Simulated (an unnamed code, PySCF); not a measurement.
This unnamed-code input computes a BLYP/def2-TZVPD energy:

Unnamed-code input:
```yaml
crystal:
  periodic: [false, false, false]
  atoms:
    - {symbol: C, position_ang: [-0.50076219, -0.28146886, 0.18228277]}
    - {symbol: N, position_ang: [0.63541505, 0.21282904, -0.13431407]}
    - {symbol: H, position_ang: [-1.44333219, 0.19900991, -0.15349818]}
basis:
  gaussian:
    orbitals: def2-TZVPD
hamiltonian:
  xc: {name: BLYP}
magnetization: {spin_polarized: true, initial_magnetization: 2}
output: {forces: true}
```

**Question.** Write the same calculation for PySCF and say what it gives.

**Answer.** 
```python
from pyscf import gto, scf, dft

mol = gto.M(
    atom='''
    C    -0.50076219   -0.28146886    0.18228277
    N     0.63541505    0.21282904   -0.13431407
    H    -1.44333219    0.19900991   -0.15349818
    ''',
    basis='def2-tzvpd',
    charge=0,
    spin=2,
    verbose=4,
)

mf = dft.UKS(mol, xc='blyp').density_fit(auxbasis='def2-universal-jkfit')
mf.grids.level = 3
mf.conv_tol = 1e-9
mf.max_cycle = 100
mf.max_memory = 1500
mf.kernel()
if not mf.converged:
    mf = mf.newton()
    mf.kernel(mf.make_rdm1())
for _ in range(2):
    mo, _, stable, _ = mf.stability(return_status=True)
    if stable:
        break
    mf.kernel(mf.make_rdm1(mo, mf.mo_occ))
mf.analyze()
```
It gives -93.27134 Eh, and the unnamed code -93.27131 Eh, a difference of 0.03 mEh, from the treatment of integrals and grids.
